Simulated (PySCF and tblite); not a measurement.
Results of a calculation; reference values are marked as such.
Stationary points of trimethylhydrazine at B3LYP-D3(BJ)/def2-SVP, in Å:

Structure A

```
 1 C     1.979    0.225   -0.566
 2 N     0.600    0.575   -0.838
 3 N    -0.297    0.098    0.141
 4 C    -1.431    0.991    0.260
 5 C    -0.686   -1.286   -0.058
 6 H     2.181   -0.866   -0.488
 7 H     2.612    0.626   -1.375
 8 H     2.292    0.690    0.381
 9 H     0.319    0.255   -1.775
10 H    -2.069    1.006   -0.654
11 H    -1.069    2.012    0.440
12 H    -2.064    0.680    1.106
13 H    -1.319   -1.626    0.777
14 H    -1.257   -1.440   -1.004
15 H     0.205   -1.932   -0.085
```

Structure B

```
 1 C     2.026    0.350   -0.346
 2 N     0.639    0.140   -0.652
 3 N    -0.294   -0.057    0.348
 4 C    -1.285    1.002    0.413
 5 C    -0.881   -1.385    0.317
 6 H     2.695   -0.387   -0.833
 7 H     2.397    1.361   -0.616
 8 H     2.144    0.237    0.742
 9 H     0.322    0.103   -1.619
10 H    -1.932    1.046   -0.494
11 H    -0.778    1.972    0.516
12 H    -1.943    0.856    1.285
13 H    -1.542   -1.531    1.186
14 H    -1.486   -1.568   -0.602
15 H    -0.082   -2.140    0.354
```

The path came from a restrained scan, a climbing-image band and a saddle search at GFN2-xTB; energies are PBE0/pcSseg-1 + D3(BJ)//B3LYP-D3(BJ)/def2-SVP, thermal terms GFN2-xTB.

Problem. Which structure is a saddle point, and along which motion?

Solution. B: one imaginary mode (469i cm⁻¹ at GFN2-xTB, mostly on H9, N2), along the pyramidal inversion at N2.

Problem. Give their symmetry and energies above the lowest.

Solution. A C1, 0.0 kcal/mol; B Cs, 6.1 kcal/mol.

Time and hardware: the run behind this (15 atoms in its input) took 1.7 min of wall time on one thread of Intel Xeon 6975P-C, with a peak memory of 0.67 GiB. The host was shared with other jobs.
